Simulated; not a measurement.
Species: C$_{3}$H$_{4}$, charge 0, singlet. C3H4 (SMILES C#CC).
B3LYP-D3(BJ)/def2-TZVP minimum from the program:
```xyz
7

C     -0.0011    -0.0004     0.2181
C     -0.0068    -0.0029     1.4176
C      0.0060     0.0025    -1.2360
H     -0.0119    -0.0051     2.4795
H      0.0152     1.0232    -1.6237
H      0.8874    -0.5130    -1.6226
H     -0.8790    -0.5002    -1.6311
```
Charge 0, spin multiplicity 1.

Atomisation energy term by term, kcal/mol (programs: the program). Open shells are spin-unrestricted; no spin-orbit coupling. Correlated methods leave the cores frozen. Rows without X2C or -DK are non-relativistic. CBS(X,Y): correlation extrapolated as X^-3, Hartree-Fock from the larger set (Q,5: extrapolated as (X+1)exp(-9√X)). A bracket is a step between two methods taken in the basis named. 'core' is core correlation in cc-pwCVTZ, 'X2C' scalar relativity in cc-pVTZ-DK, both at CCSD(T). Where a partner has so few electrons that a lower coupled-cluster level is exact, that level stands in.

```csv
term,basis,kcal/mol
Hartree-Fock,"CBS(cc-pVQZ,cc-pV5Z)",525.10
CCSD correlation,"CBS(cc-pVQZ,cc-pV5Z)",164.63
(T),"CBS(cc-pVQZ,cc-pV5Z)",12.00
CCSDT(Q) - CCSD(T),cc-pVDZ,0.53
core correlation,cc-pwCVTZ,3.56
scalar relativity,"X2C, cc-pVTZ-DK",-0.48
minus zero-point energy,"B3LYP-D3(BJ)/def2-TZVP, harmonic",-34.84
sum: D0,,670.5
```
